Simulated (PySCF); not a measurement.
# CH3S− (SMILES C[S-]) at 3 levels

We compute a comparison of 3 runs (PBE0/STO-3G, CCSDTQ/STO-3G, CCSD(T)/STO-3G) of CH3S−. The job is set up through a Python script.

Program for the calculation: PySCF 2.14.0.

3 further runs of the same task are left out: 3 set aside as unsound or not needed.

**1. The system as given**

CH3S− has 5 atoms, charge -1, and is taken as a singlet. SMILES: `C[S-]`. The C1–H3 distance was set to 2.413 Å, away from the relaxed value. At this shape a bond of the SMILES string is far longer than usual.

Bond lengths: C1–S2 1.805 Å, C1–H4 1.096 Å, C1–H5 1.097 Å. Angles: S2–C1–H4 110.5°, S2–C1–H5 110.5°, H4–C1–H5 108.4°.

**2. A single-point energy at PBE0/STO-3G (run 1)**

run.py reads:

```python
from pyscf import gto, dft

mol = gto.Mole()
mol.atom = [
    ('C', (0.069171, 0.857442, -0.942641)),
    ('S', (1.624321, 0.499382, -1.786441)),
    ('H', (-0.264190, -0.667200, 0.897190)),
    ('H', (-0.775159, 0.756142, -1.634481)),
    ('H', (0.073191, 1.880692, -0.547761)),
]
mol.spin = 0
mol.verbose = 3
mol.basis = 'sto-3g'
mol.max_memory = 1860
mol.charge = -1
mol.build()

mf = dft.RKS(mol)
mf.xc = 'pbe0'
mf.conv_tol = 1e-10
mf.grids.level = 5
mf.kernel()
if not mf.converged:
    mf = mf.newton().run(mf.mo_coeff, mf.mo_occ)

e_final = mf.e_tot
print('E = %.10f Eh' % e_final)
```

Started as:

```
$ OMP_NUM_THREADS=1 python run.py
```

Standard output:

```text
converged SCF energy = -432.678022277424
E = -432.6780222774 Eh
```

Wall time 2.7 s (1 thread of Intel Xeon 6975P-C (Granite Rapids), shared host); peak memory 0.19 GiB.

**3. A single-point energy at CCSDTQ/STO-3G (run 2)**

job.py reads:

```python
from pyscf import gto, scf, cc

system = gto.M(
    atom='''
C      0.130714     1.620331    -1.781333
S      3.069522     0.943695    -3.375884
H     -0.499247    -1.260825     1.695443
H     -1.464838     1.428901    -3.088721
H      0.138311     3.553993    -1.035118
''',
    verbose=4,
    unit='bohr',
    max_memory=1860,
    basis='sto-3g',
    charge=-1,
)

hf = scf.RHF(system)
hf.conv_tol = 1e-10
hf.kernel()
if not hf.converged:
    hf = hf.newton().run(hf.mo_coeff, hf.mo_occ)

mycc = cc.CCSDTQ(hf, frozen=6)
mycc.kernel()
etot = mycc.e_tot
print('Final energy', etot)
```

Started as:

```
$ OMP_NUM_THREADS=1 python job.py
```

Standard output:

```text
PySCF version 2.14.0

[... 61 lines left out ...]
converged SCF energy = -431.859968583433
[... 22 lines left out ...]
Init t2, MP2 energy = -432.003139026565  E_corr(MP2) -0.143170443132
[... 19 lines left out ...]
RCCSDTQ converged
[... 3 lines left out ...]
Final energy -432.0489447540206
```

Run time: 6.6 s. Hardware: 1 thread of Intel Xeon 6975P-C (Granite Rapids), shared host; peak memory 0.11 GiB.

**4. The energy at CCSD(T)/STO-3G (run 3)**

calc.py reads:

```python
from pyscf import gto, scf, cc

system = gto.Mole()
system.atom = [
    ('C', (0.069171, 0.857442, -0.942641)),
    ('S', (1.624321, 0.499382, -1.786441)),
    ('H', (-0.264190, -0.667200, 0.897190)),
    ('H', (-0.775159, 0.756142, -1.634481)),
    ('H', (0.073191, 1.880692, -0.547761)),
]
system.max_memory = 1860
system.verbose = 4
system.charge = -1
system.basis = 'sto-3g'
system.spin = 0
system.build()

hf = scf.RHF(system)
hf.conv_tol = 1e-10
hf.kernel()
if not hf.converged:
    hf = hf.newton().run(hf.mo_coeff, hf.mo_occ)

mycc = cc.CCSD(hf, frozen=6)
mycc.kernel()
e_t = mycc.ccsd_t()
e_final = mycc.e_tot + e_t
print(f'total energy: {e_final:.8f} hartree')
```

Started as:

```
$ OMP_NUM_THREADS=1 python calc.py
```

Standard output:

```text
PySCF version 2.14.0

[... 61 lines left out ...]
converged SCF energy = -431.859968600489
[... 12 lines left out ...]
Init t2, MP2 energy = -432.003139052699  E_corr(MP2) -0.143170452210087
[... 13 lines left out ...]
CCSD converged
[... 2 lines left out ...]
total energy: -432.04838565 hartree
```

Wall time 0.5 s (1 thread of Intel Xeon 6975P-C (Granite Rapids), shared host); peak memory 0.1 GiB.

**5. All runs side by side**

```csv
run,level,integration grid,frozen core orbitals,energy (Eh),HOMO energy (eV),LUMO energy (eV),HOMO–LUMO gap (eV),wall time
1,PBE0/STO-3G,5,–,-432.678022,5.47,8.51,3.04,2.7 s
2,CCSDTQ/STO-3G,–,6,-432.048945,3.50,11.34,7.84,6.6 s
3,CCSD(T)/STO-3G,–,6,-432.048386,3.50,11.34,7.84,0.5 s
```

**6. What came out**

| quantity | value |
| --- | --- |
| run 3: total energy | -432.04839 Eh |
| run 3: HOMO energy (Hartree–Fock orbitals) | 3.50 eV |
| run 3: LUMO energy (Hartree–Fock orbitals) | 11.34 eV |
| run 3: HOMO–LUMO gap (to an unbound level, set by the basis) | 7.84 eV |
| run 3: correlation energy (6 core orbitals frozen) | -188.4 mEh |
| run 3: (T) correction | -11.21 mEh |
| run 3: T1 diagnostic | 0.046 |

What this shows: In runs 1, 2, 3 the HOMO lies above zero, so the outermost electron may be held by the basis alone. In run 3 the T1 diagnostic is large, so a single reference may not serve. In runs 1, 2, 3 the basis is minimal, so the values are rough. All runs together took 9.9 s, the longest 6.6 s.
